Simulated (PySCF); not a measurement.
Molecule: SMILES CCCCS, C₄H₁₀S.

Geometry:
```json
{"atom": "C1", "x (Å)": "-2.060", "y (Å)": "0.671", "z (Å)": "0.467"}
{"atom": "C2", "x (Å)": "-0.928", "y (Å)": "0.041", "z (Å)": "-0.328"}
{"atom": "C3", "x (Å)": "0.367", "y (Å)": "-0.079", "z (Å)": "0.466"}
{"atom": "C4", "x (Å)": "1.497", "y (Å)": "-0.705", "z (Å)": "-0.332"}
{"atom": "S5", "x (Å)": "3.038", "y (Å)": "-0.952", "z (Å)": "0.602"}
{"atom": "H6", "x (Å)": "-2.290", "y (Å)": "0.082", "z (Å)": "1.370"}
{"atom": "H7", "x (Å)": "-2.983", "y (Å)": "0.743", "z (Å)": "-0.127"}
{"atom": "H8", "x (Å)": "-1.798", "y (Å)": "1.689", "z (Å)": "0.798"}
{"atom": "H9", "x (Å)": "-0.742", "y (Å)": "0.633", "z (Å)": "-1.242"}
{"atom": "H10", "x (Å)": "-1.233", "y (Å)": "-0.961", "z (Å)": "-0.677"}
{"atom": "H11", "x (Å)": "0.679", "y (Å)": "0.923", "z (Å)": "0.814"}
{"atom": "H12", "x (Å)": "0.199", "y (Å)": "-0.676", "z (Å)": "1.379"}
{"atom": "H13", "x (Å)": "1.710", "y (Å)": "-0.124", "z (Å)": "-1.244"}
{"atom": "H14", "x (Å)": "1.218", "y (Å)": "-1.718", "z (Å)": "-0.666"}
{"atom": "H15", "x (Å)": "3.295", "y (Å)": "0.356", "z (Å)": "0.824"}
```

Geometry PBE0-D3(BJ)/def2-SVP throughout; GIAO in PySCF, gas phase, one conformer, non-relativistic; equivalent atoms averaged; basis pcSseg-1.

For orientation, CAM-B3LYP gives these shifts δ (against TMS, CS2 at the same level): C3 43.7, C4 30.7, C2 26.6, C1 16.2, S5 -70.6, H13/H14 2.08, H15 1.38, H11/H12 1.25, H9/H10 1.12 ppm.

A run gave: C3 44.6, C4 32.8, C2 28.5, C1 17.4, S5 -48.0, H13/H14 2.22, H15 1.24, H11/H12 1.29, H9/H10 1.20 ppm (shifts δ (against TMS, CS2 at the same level)).

**Question.** Which functional was used in that run?
A. BLYP
B. B3LYP
C. KT3
D. LDA

**Answer.** C. S5 tells them apart best: KT3 gives -48.0, BLYP gives -38.6, LDA gives -67.4, B3LYP gives -58.4 ppm.

Wall time of the runs with 15 atoms in the input: CAM-B3LYP/pcSseg-1 NMR shielding, 16 s; B3LYP/pcSseg-1 NMR shielding, 24 s; LDA/pcSseg-1 NMR shielding, 32 s; KT3/pcSseg-1 NMR shielding, 44 s; BLYP/pcSseg-1 NMR shielding, 46 s. They ran on one thread of Arm Neoverse V2 (where recorded). Each time covers all that its run computed. Some hosts were shared with other jobs.
